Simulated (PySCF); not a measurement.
Stepwise substitution at one centre (C F-H). Gas-phase values, no solvent. Strings in code marks are SMILES.

The HOMO from two functionals at the same geometries (B3LYP-D3(BJ)/def2-TZVP), both in PySCF: PBE-D3(BJ)/def2-TZVP and B3LYP-D3(BJ)/def2-TZVP. B3LYP has the VWN-RPA correlation part, as in Gaussian. 

```
species                               PBE-D3(BJ)/def2-TZVP (eV)
------------------------------------  -------------------------
0 of 4 F replaced by H (`FC(F)(F)F`)                     -10.33
1 of 4 F replaced by H (`FC(F)F`)                         -9.46
2 of 4 F replaced by H                                    -8.08
3 of 4 F replaced by H                                    -7.95
```

Problem. What does B3LYP-D3(BJ)/def2-TZVP give for each?

Solution. 
- 0 of 4 F replaced by H (`FC(F)(F)F`): -12.31
- 1 of 4 F replaced by H (`FC(F)F`): -11.16
- 2 of 4 F replaced by H: -9.73
- 3 of 4 F replaced by H: -9.58
Over these rows, drawn at random from the members with no instability flagged (it was tested for open shells, ions and some series alone), PBE minus B3LYP-D3(BJ): mean +1.74 eV, from +1.63 eV to +1.97 eV.
